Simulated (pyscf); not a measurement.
Structures and frequencies: ωB97X-D3(BJ)/def2-SVP in PySCF.

Question: For H₃Si–O–GaH–Cl (SMILES [SiH3][O][GaH][Cl]) + H₂ (SMILES [H][H]) → Cl–GaH₂ (SMILES [Cl][GaH2]) + HO–SiH₃ (SMILES O[SiH3]), a four-centre exchange (singlet surface; Ga–O, H–H broken, Ga–H, H–O formed), PBE/def2-TZVP gives ΔE‡ = 20.5 kcal/mol and ΔE = +12.8 kcal/mol (zero: the separated reactants). In which direction and how far do r²SCAN/def2-TZVP, B3LYP-D3(BJ)/def2-TZVP, ωB97M-D3(BJ)/def2-TZVP move these?

Answer: r²SCAN: ΔE‡ = 21.3 kcal/mol, ΔE = +15.7 kcal/mol; B3LYP-D3(BJ): ΔE‡ = 24.2 kcal/mol, ΔE = +15.1 kcal/mol; ωB97M-D3(BJ): ΔE‡ = 24.2 kcal/mol, ΔE = +13.4 kcal/mol. PBE's barrier lies under all of them, by 0.8 to 3.7 kcal/mol. Its reaction energy lies under all of them, by 0.6 to 2.9 kcal/mol. On the product side the descent ends in an adduct with a Ga–O contact, 18.4 kcal/mol under the separated species and 26.2 kcal/mol under the saddle at ωB97X-D3(BJ)/def2-TZVP. What is counted as broken (Ga–O) persists as a longer contact in the product adduct; parting that adduct is a step of its own. At the saddle there is also a short Ga–H contact that neither side keeps. This is the saddle that the search found; another between the same sides may lie lower. Elements up to Kr have no core potential and no relativistic terms here.
